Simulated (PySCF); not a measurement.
# One shape, several levels: C5H8 (1-pentyne)

Wanted: a comparison of 6 runs (HF/STO-3G, HF/3-21G, B3LYP/6-31G*, B2PLYP/cc-pVDZ, wB97M-V/cc-pVDZ, SCS-MP2/cc-pVDZ) of C5H8 (1-pentyne). The job is set up through a Python script.

The results are computed with PySCF 2.14.0.

1 further run of the same task is left out (set aside as unsound or not needed).

### Step 1. The system as given

The species is C5H8 (13 atoms), meant as a singlet with charge 0. SMILES: `C#CCCC`. Geometry: relaxed at PBE0-D4/def2-TZVP. This is one conformer, not always the lowest.

Bond lengths: C1–C2 1.201 Å, C2–C3 1.452 Å, C3–C4 1.529 Å, C4–C5 1.517 Å, C1–H6 1.064 Å, C3–H7 1.096 Å, C3–H8 1.096 Å, C4–H9 1.094 Å, C4–H10 1.094 Å, C5–H11 1.092 Å, C5–H12 1.094 Å, C5–H13 1.094 Å. Some angles: C1–C2–C3 178.7°, C2–C3–C4 113.2°, C3–C4–C5 112.0°, C2–C1–H6 179.7°, C2–C3–H7 109.1°, C2–C3–H8 109.1°, C4–C3–H7 109.6°, C4–C3–H8 109.6°, C3–C4–H9 108.8°, C3–C4–H10 108.8°.

### Step 2. The energy at HF/STO-3G (run 1)

Contents of calc.py:

```python
from pyscf import gto

mol = gto.Mole()
mol.atom = '''
C       -1.818650       2.129080       1.128970
C       -0.979270       1.284720       0.974010
C        0.026640       0.260190       0.755460
C        0.031260      -0.282980      -0.673740
C        1.090680      -1.351050      -0.872650
H       -2.560710       2.877980       1.272330
H       -0.140860      -0.562450       1.460200
H        1.014260       0.670720       0.995280
H        0.194360       0.547320      -1.366660
H       -0.960120      -0.684320      -0.902290
H        1.083110      -1.730000      -1.896620
H        2.091530      -0.958890      -0.671170
H        0.927790      -2.200340      -0.203140
'''
mol.max_memory = 1860
mol.verbose = 3
mol.basis = 'sto-3g'
mol.spin = 0
mol.build()

calc0 = mol.RHF()
calc0.conv_tol = 1e-10
calc0.kernel()
if not calc0.converged:
    calc0 = calc0.newton().run(calc0.mo_coeff, calc0.mo_occ)

e_final = calc0.e_tot
print('E = %.10f Eh' % e_final)
```

On the command line:

```sh
$ OMP_NUM_THREADS=1 python calc.py
```

Standard output:

```text
converged SCF energy = -191.604547565168
E = -191.6045475652 Eh
```

It took 2.3 s on 1 thread of Intel Xeon at 2.70GHz, shared host; peak memory 0.12 GiB.

### Step 3. The energy at HF/3-21G (run 2)

Contents of input.xyz:

```xyz
13

C     -1.818650     2.129080     1.128970
C     -0.979270     1.284720     0.974010
C      0.026640     0.260190     0.755460
C      0.031260    -0.282980    -0.673740
C      1.090680    -1.351050    -0.872650
H     -2.560710     2.877980     1.272330
H     -0.140860    -0.562450     1.460200
H      1.014260     0.670720     0.995280
H      0.194360     0.547320    -1.366660
H     -0.960120    -0.684320    -0.902290
H      1.083110    -1.730000    -1.896620
H      2.091530    -0.958890    -0.671170
H      0.927790    -2.200340    -0.203140
```

Contents of input.py:

```python
from pyscf import gto

system = gto.M(
    atom='input.xyz',
    charge=0,
    verbose=3,
    basis='3-21g',
    max_memory=1860,
)

hf = system.RHF()
hf.conv_tol = 1e-10
hf.kernel()
if not hf.converged:
    hf = hf.newton().run(hf.mo_coeff, hf.mo_occ)

energy = hf.e_tot
print('E(%s) = %.9f' % ('HF', energy))
```

On the command line:

```sh
$ OMP_NUM_THREADS=1 python input.py
```

Standard output:

```text
converged SCF energy = -192.862737929449
E(HF) = -192.862737929
```

It took 2.1 s on 1 thread of Intel Xeon at 2.70GHz, shared host; peak memory 0.13 GiB.

Run 3 isn't shown in full; the table further down has it.

### Step 4. A single-point energy at B2PLYP/cc-pVDZ (run 4)

Contents of job.py:

```python
# C#CCCC
from pyscf import gto, dft, mp

mol = gto.M(
    atom='''
C       -1.818650       2.129080       1.128970
C       -0.979270       1.284720       0.974010
C        0.026640       0.260190       0.755460
C        0.031260      -0.282980      -0.673740
C        1.090680      -1.351050      -0.872650
H       -2.560710       2.877980       1.272330
H       -0.140860      -0.562450       1.460200
H        1.014260       0.670720       0.995280
H        0.194360       0.547320      -1.366660
H       -0.960120      -0.684320      -0.902290
H        1.083110      -1.730000      -1.896620
H        2.091530      -0.958890      -0.671170
H        0.927790      -2.200340      -0.203140
''',
    max_memory=1860,
    basis='cc-pvdz',
    verbose=3,
    charge=0,
)

calc0 = dft.RKS(mol, xc='0.53*HF + 0.47*B88, 0.73*LYP')
calc0.conv_tol = 1e-10
calc0.grids.level = 5
calc0.kernel()
if not calc0.converged:
    calc0 = calc0.newton().run(calc0.mo_coeff, calc0.mo_occ)

pt = mp.MP2(calc0, frozen=5).run()
e_final = calc0.e_tot + 0.27 * pt.e_corr
print('PT2 part  %.8f' % (0.27 * pt.e_corr))
print(f'total energy: {e_final:.8f} hartree')
```

On the command line:

```sh
$ OMP_NUM_THREADS=1 python job.py
```

Standard output:

```text
converged SCF energy = -194.829858910969
E(RMP2) = -195.669219541878  E_corr = -0.83936063090864
E(SCS-RMP2) = -195.66295824033  E_corr = -0.83309932936094
PT2 part  -0.22662737
total energy: -195.05648628 hartree
```

Run time: 42 s. Hardware: 1 thread of Intel Xeon at 2.70GHz, shared host; peak memory 0.59 GiB.

Run 5 isn't shown in full; the table further down has it.

### Step 5. A single-point energy at SCS-MP2/cc-pVDZ (run 6)

Contents of calc.py:

```python
# C#CCCC
from pyscf import gto, scf, mp

mol = gto.Mole()
mol.atom = [
    ('C', (-1.818650, 2.129080, 1.128970)),
    ('C', (-0.979270, 1.284720, 0.974010)),
    ('C', (0.026640, 0.260190, 0.755460)),
    ('C', (0.031260, -0.282980, -0.673740)),
    ('C', (1.090680, -1.351050, -0.872650)),
    ('H', (-2.560710, 2.877980, 1.272330)),
    ('H', (-0.140860, -0.562450, 1.460200)),
    ('H', (1.014260, 0.670720, 0.995280)),
    ('H', (0.194360, 0.547320, -1.366660)),
    ('H', (-0.960120, -0.684320, -0.902290)),
    ('H', (1.083110, -1.730000, -1.896620)),
    ('H', (2.091530, -0.958890, -0.671170)),
    ('H', (0.927790, -2.200340, -0.203140)),
]
mol.charge = 0
mol.max_memory = 1860
mol.basis = 'cc-pvdz'
mol.spin = 0
mol.verbose = 3
mol.build()

mf = scf.RHF(mol)
mf.conv_tol = 1e-10
mf.kernel()
if not mf.converged:
    mf = mf.newton().run(mf.mo_coeff, mf.mo_occ)

pt = mp.MP2(mf, frozen=5).run()
e_tot = mf.e_tot + 1.2 * pt.e_corr_os + pt.e_corr_ss / 3
print('Final energy', e_tot)
```

On the command line:

```sh
$ OMP_NUM_THREADS=1 python calc.py
```

Standard output:

```text
converged SCF energy = -193.949201569879
E(RMP2) = -194.630801627011  E_corr = -0.681600057132117
E(SCS-RMP2) = -194.627034060012  E_corr = -0.677832490133678
Final energy -194.62703406001216
```

It took 4.8 s on 1 thread of Intel Xeon at 2.70GHz, shared host; peak memory 0.33 GiB.

### Step 6. Overview of the runs

| run | level | integration grid | frozen core orbitals | energy (Eh) | dipole moment (D) of the reference | HOMO energy (eV) | LUMO energy (eV) | wall time |
| --- | --- | --- | --- | --- | --- | --- | --- | --- |
| 1 | HF/STO-3G | – | – | -191.604548 | 0.56 | -8.71 | 10.77 | 2.3 s |
| 2 | HF/3-21G | – | – | -192.862738 | 0.74 | -10.33 | 6.10 | 2.1 s |
| 3 | B3LYP/6-31G* (spherical functions) | 5 | – | -195.276594 | 0.73 | -7.01 | 1.68 | 31 s |
| 4 | B2PLYP/cc-pVDZ | 5 | 5 | -195.056486 | 0.79 | -8.50 | 2.74 | 42 s |
| 5 | wB97M-V/cc-pVDZ | 5 | – | -195.175062 | 0.79 | -9.77 | 3.41 | 3.6 min |
| 6 | SCS-MP2/cc-pVDZ | – | 5 | -194.627034 | 0.77 | -10.30 | 4.78 | 4.8 s |

### Step 7. Results

```
                                          quantity          value
                               run 6: total energy  -194.62703 Eh
       run 6: dipole moment (Hartree–Fock density)         0.77 D
        run 6: HOMO energy (Hartree–Fock orbitals)      -10.30 eV
        run 6: LUMO energy (Hartree–Fock orbitals)        4.78 eV
      run 6: HOMO–LUMO gap (Hartree–Fock orbitals)       15.07 eV
run 6: correlation energy (5 core orbitals frozen)     -677.8 mEh
```

What this shows: Over runs 1, 2, 3, 4, 5 the dipole moment (its size) runs from 0.56 D (HF/STO-3G) to 0.79 D (wB97M-V/cc-pVDZ). The two ends differ in method and basis. Over runs 1, 2, 3, 4, 5 the HOMO–LUMO gap runs from 8.69 eV (B3LYP/6-31G*) to 19.48 eV (HF/STO-3G). Totals of different functionals can't be ranked against each other. In run 1 the basis is minimal, so the values are rough. All runs together took 5 min, the longest 3.6 min.
